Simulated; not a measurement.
Compare A (`CC(O)CO`) with its isomer B (`COCCO`).

Gas-phase electronic energies from the program, PBE0-D4/def2-TZVP geometries. CCSD(T)/CBS adds triple-zeta CCSD(T) − MP2 to the extrapolated MP2 energy (def2 sets, frozen cores). Functionals use def2-TZVPP. One conformer a species, not always the lowest.

A:

```xyz
13

C     1.5813   -0.3557   -0.1926
C     0.0903   -0.3402   -0.4245
O    -0.4330   -1.5859   -0.0162
C    -0.5898    0.7773    0.3359
O    -1.9800    0.6627    0.0843
H     2.0362   -1.1797   -0.7438
H     1.8006   -0.4952    0.8688
H     2.0388    0.5777   -0.5283
H    -0.1131   -0.1849   -1.4960
H    -1.3915   -1.4861   -0.0108
H    -0.3733    0.6623    1.4062
H    -0.2056    1.7492   -0.0008
H    -2.4607    1.1984    0.7179
```

B:

Z-matrix (Å, degrees):
```
C
O 1 1.401
H 1 1.099 2 111.4
H 1 1.090 2 107.7 3 -119.5
H 1 1.099 2 111.4 3 121.2
C 2 1.407 1 112.9 3 -59.9
C 6 1.507 2 107.4 1 174.7
H 6 1.101 2 110.7 1 -64.7
H 6 1.100 2 110.1 1 55.0
O 7 1.407 6 111.7 2 -60.9
H 7 1.099 6 109.1 2 62.3
H 7 1.093 6 109.6 2 -179.6
H 10 0.963 7 106.4 6 50.7
```

(1) Which is lower in electronic energy at CCSD(T)/CBS, and by how much? (An estimate is asked.)

(2) Give E(B) − E(A) in kJ/mol with HF/def2-TZVPP, PBE-D4, r2SCAN-D4, CCSD(T)/def2-TZVPP, ωB97M-V, PBE0-D4, B2PLYP. (An estimate is asked.)

Largest T1 diagnostic: 0.010.

Answers

(1) The program gave: A, by 57.5 kJ/mol.

(2) The calculation gave: HF/def2-TZVPP 43.5, PBE-D4 51.1, r2SCAN-D4 53.2, CCSD(T)/def2-TZVPP 54.6, ωB97M-V 54.3, PBE0-D4 53.4, B2PLYP 50.3. None reverses the order clearly.

In def2-TZVPP, CCSD(T) changes the Hartree–Fock value by +11.1 kJ/mol (the triples alone add +0.7 kJ/mol) and MP2 changes it by +15.5 kJ/mol.

Wall-clock times of runs on species here (13 atoms): PBE-D4/def2-TZVPP single point (2 runs), 2.6 to 3.6 s each on 2 to 4 threads; r2SCAN-D4/def2-TZVPP single point (2 runs), 4.5 to 6 s each on 2 to 4 threads; PBE0-D4/def2-TZVP relaxation (2 runs), 16 to 24 s each on 2 to 4 threads, plus one NVIDIA H100 GPU for one of the runs; PBE0-D4/def2-TZVP vibrational analysis, 2.5 min on 4 threads. They ran on AMD EPYC 7R13 or Arm Neoverse V2. The hosts and some GPUs were shared with other jobs. The program was a development build.
